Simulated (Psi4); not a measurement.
# N2H4 (SMILES NN): TPSS/cc-pVTZ

What is the energy change on altering one bond length of N2H4 at TPSS/cc-pVTZ? 

Program for the calculation: Psi4 1.11.

## 1. The molecule

N2H4 has 6 atoms, charge 0, and is taken as a singlet. As SMILES, `NN`. Geometry: relaxed at PBE0-D4/def2-TZVP. This is one conformer, not always the lowest.

Bond lengths: N1–N2 1.415 Å, N1–H3 1.014 Å, N1–H4 1.011 Å, N2–H5 1.014 Å, N2–H6 1.011 Å. Angles: N1–N2–H5 112.7°, N1–N2–H6 108.2°, N2–N1–H3 112.7°, N2–N1–H4 108.2°, H5–N2–H6 108.3°, H3–N1–H4 108.3°.

## 2. A single-point energy at TPSS/cc-pVTZ

Contents of h4n2.xyz:

```xyz
6
H4N2
N     -0.135100    -0.701700     0.195900
N      0.447300     0.583800     0.089900
H     -1.076200    -0.737600    -0.180500
H      0.438700    -1.352200    -0.322700
H      0.103900     1.104700    -0.709700
H      0.221500     1.102900     0.927100
```

Contents of h4n2.py:

```python
import psi4

psi4.set_memory(1600000000)
psi4.set_num_threads(1)
psi4.set_output_file('h4n2.out', False)

with open('h4n2.xyz') as f:
    atoms = ''.join(f.readlines()[2:])
mol = psi4.geometry('0 1\n' + atoms + 'symmetry c1\nno_reorient\nno_com')

psi4.set_options(dict(puream=True, e_convergence=1e-09, d_convergence=1e-08, scf_type='pk', dft_radial_points=99, dft_spherical_points=590))

e = psi4.energy("tpss/cc-pVTZ")
print(f'tpss/cc-pVTZ energy: {e:.10f} Eh')
for k, v in sorted(psi4.core.scalar_variables().items()):
    print(f'{k:45s} {v:18.10f}')
```

Launch:

```console
$ python h4n2.py
```

h4n2.out:

```text
[...]
  Running in c1 symmetry.
[...]
  Nuclear repulsion =   41.833711016275608
[...]
  Multiplicity = 1
[...]
  Nalpha       = 9
  Nbeta        = 9
[...]
    Number of basis functions: 116
[...]
   @RKS iter   1:  -111.59107972594313   -6.38176e-02   7.71543e-03 DIIS/ADIIS
[...]
   @RKS iter  11:  -111.92302176651013   -1.49214e-12   3.32566e-10 DIIS
[...]
    Orbital Energies [Eh]
    ---------------------
    Doubly Occupied:
       1A    -14.099444     2A    -14.099397     3A     -0.882524
       4A     -0.689346     5A     -0.455171     6A     -0.441708
       7A     -0.408452     8A     -0.207483     9A     -0.203809
[...]
  @RKS Final Energy:  -111.92302176651013
   => Energetics <=
    Nuclear Repulsion Energy =             41.8337110162756076
    One-Electron Energy =                -234.0163254286963479
    Two-Electron Energy =                  95.6133401026540071
    DFT Exchange-Correlation Energy =     -15.3537474567433865
    Empirical Dispersion Energy =           0.0000000000000000
    VV10 Nonlocal Energy =                  0.0000000000000000
    Total Energy =                       -111.9230217665101321
[...]
 Multipole Moments:
 ------------------------------------------------------------------------------------
     Multipole            Electronic (a.u.)      Nuclear  (a.u.)        Total (a.u.)
 ------------------------------------------------------------------------------------
 L = 1.  Multiply by 2.5417464519 to convert [e a0] to [Debye]
 Dipole X            :         -4.0535010            3.5400240           -0.5134771
 Dipole Y            :          1.5308630           -1.3369812            0.1938818
 Dipole Z            :         -3.7106147            3.2405024           -0.4701124
 Magnitude           :                                                    0.7226718
[...]
```

The script printed:

```text
tpss/cc-pVTZ energy: -111.9230217665 Eh
CURRENT ENERGY                                   -111.9230217665
CURRENT REFERENCE ENERGY                         -111.9230217665
DD SOLVATION ENERGY                                 0.0000000000
DFT FUNCTIONAL TOTAL ENERGY                      -111.9230217665
DFT TOTAL ENERGY                                 -111.9230217665
DFT VV10 ENERGY                                     0.0000000000
DFT XC ENERGY                                     -15.3537474567
GRID ELECTRONS ALPHA                                9.0000002695
GRID ELECTRONS BETA                                 9.0000002695
GRID ELECTRONS TOTAL                               18.0000005391
NUCLEAR REPULSION ENERGY                           41.8337110163
ONE-ELECTRON ENERGY                              -234.0163254287
PCM POLARIZATION ENERGY                             0.0000000000
PE ENERGY                                           0.0000000000
SCF ITERATION ENERGY                             -111.9230217665
SCF ITERATIONS                                     11.0000000000
SCF TOTAL ENERGY                                 -111.9230217665
TWO-ELECTRON ENERGY                                95.6133401027
XC GRID RADIAL POINTS                              99.0000000000
XC GRID SPHERICAL POINTS                          590.0000000000
XC GRID TOTAL POINTS                           335986.0000000000
```

Run time: 48 s. Hardware: 1 thread of AMD EPYC 9B14 (Zen 4), shared host; peak memory 0.71 GiB.

## 3. The distorted shape, same level

Contents of h4n2.inp:

```
memory 1600 MB

molecule molecule1 {
  N     -0.307240    -0.506550     0.351480
  N      0.275160     0.778950     0.245480
  H     -1.248340    -0.542450    -0.024920
  H      0.438700    -1.352200    -0.322700
  H     -0.068240     1.299850    -0.554120
  H      0.049360     1.298050     1.082680
  units angstrom
  symmetry c1
  no_reorient
  no_com
}

set basis cc-pVTZ
set puream true
set e_convergence 1e-09
set d_convergence 1e-08
set scf_type pk
set dft_radial_points 99
set dft_spherical_points 590

e, wfn = energy("tpss", return_wfn=True)
oeprop(wfn, "WIBERG_LOWDIN_INDICES", "LOWDIN_CHARGES", "QUADRUPOLE", title="TPSS")
```

Launch:

```console
$ psi4 -i h4n2.inp -o h4n2.out -n 1
```

h4n2.out:

```text
[...]
  Running in c1 symmetry.
[...]
  Nuclear repulsion =   40.716095706966804
[...]
  Multiplicity = 1
[...]
  Nalpha       = 9
  Nbeta        = 9
[...]
    Number of basis functions: 116
[...]
   @RKS iter   1:  -111.53490209912175   -9.54278e-02   7.74730e-03 DIIS/ADIIS
[...]
   @RKS iter  11:  -111.88585597966144   -8.15703e-12   7.52542e-09 DIIS
[...]
    Orbital Energies [Eh]
    ---------------------
    Doubly Occupied:
       1A    -14.123370     2A    -14.104110     3A     -0.877059
       4A     -0.671428     5A     -0.456762     6A     -0.434946
       7A     -0.375672     8A     -0.207808     9A     -0.204126
[...]
  @RKS Final Energy:  -111.88585597966144
   => Energetics <=
    Nuclear Repulsion Energy =             40.7160957069668044
    One-Electron Energy =                -231.8400198511517658
    Two-Electron Energy =                  94.4893164641337364
    DFT Exchange-Correlation Energy =     -15.2512482996102143
    Empirical Dispersion Energy =           0.0000000000000000
    VV10 Nonlocal Energy =                  0.0000000000000000
    Total Energy =                       -111.8858559796614429
[...]
 Multipole Moments:
 ------------------------------------------------------------------------------------
     Multipole            Electronic (a.u.)      Nuclear  (a.u.)        Total (a.u.)
 ------------------------------------------------------------------------------------
 L = 1.  Multiply by 2.5417464519 to convert [e a0] to [Debye]
 Dipole X            :          1.4667129           -1.9900328           -0.5233198
 Dipole Y            :         -4.6496363            4.9322797            0.2826434
 Dipole Z            :         -8.6780558            8.2385634           -0.4394924
 Magnitude           :                                                    0.7395299
 L = 2.  Multiply by 1.3450342976 to convert [e a0^2] to [Debye ang]
 Quadrupole XX       :        -20.6290628           10.5298905          -10.0991723
 Quadrupole XY       :        -10.4068880            9.4601079           -0.9467802
[...]
```

Run time: 47 s. Hardware: 1 thread of AMD EPYC 9B14 (Zen 4), shared host; peak memory 0.72 GiB.

## 4. Summary of results

Level: TPSS/cc-pVTZ.

| quantity | value |
| --- | --- |
| first shape: total energy | -111.92302 Eh |
| first shape: dipole moment | 1.84 D |
| first shape: HOMO energy | -5.55 eV |
| first shape: LUMO energy | 0.64 eV |
| first shape: HOMO–LUMO gap | 6.19 eV |
| distorted shape: total energy | -111.88586 Eh |
| distorted shape: dipole moment | 1.88 D |
| distorted shape: HOMO energy | -5.55 eV |
| distorted shape: LUMO energy | -0.26 eV |
| distorted shape: HOMO–LUMO gap | 5.29 eV |
| energy change with the N1–H4 bond stretched from 1.011 to 1.314 Å | 1.011 eV |

With the N1–H4 bond stretched from 1.011 to 1.314 Å the energy rises by 1.01 eV (98 kJ/mol). The first shape isn't relaxed at this level, so the change isn't measured from a minimum.
